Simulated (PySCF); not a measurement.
Isomers of C5H11N. The calculation used PBE0-D3(BJ)/def2-SVP geometry optimisation, gas phase (PySCF 2.14.0). One conformer each; no zero-point energy, no entropy. No frequencies were run at this level. Point groups hold within 0.08 Å.

Problem. Rank from lowest to highest electronic energy at this level (kJ/mol).
A. `[CH3:1][N:2]1[CH2:3][CH2:4][CH2:5][CH2:6]1` with C1–N2–C3–C4 -171°, N2–C3–C4–C5 25°, C3–C4–C5–C6 0°, C4–C5–C6–N2 -25°
B. 1,2,2-trimethylaziridine, `N1(C)C(C)(C1)C`

Solution. A (0.0), B (81.4).

As drawn, the higher has a three-membered ring, which the lower lacks.

| SMILES | E (Eh) | E rel (kJ/mol) | dipole (D) | point group | A, B, C (MHz) |
| --- | --- | --- | --- | --- | --- |
| CN1CCCC1 | -251.42248 | 0.0 | 0.38 | Cs | 6683, 3170, 2359 |
| CN1CC1(C)C | -251.39148 | 81.4 | 1.23 | C1 | 5080, 3063, 2621 |

Problem. How do the relative energies change in single points at CAM-B3LYP/def2-SVPD (no added dispersion term) on the same geometries?

Solution. 
```csv
SMILES,PBE0-D3(BJ)/def2-SVP (kJ/mol),CAM-B3LYP/def2-SVPD (kJ/mol),shift
CN1CCCC1,0.0,0.0,0.0
CN1CC1(C)C,81.4,83.7,+2.3
```

Each column counts from its own lowest isomer. The order is unchanged; the largest shift is 2.3 kJ/mol.

Wall time of the runs with 17 atoms in the input: PBE0-D3(BJ)/def2-SVP geometry optimisation (2 runs), 38 to 70 s each; TDDFT CAM-B3LYP/def2-SVPD (2 runs), 62 to 76 s each. They ran on one thread (processor not recorded). Each time covers all that its run computed.
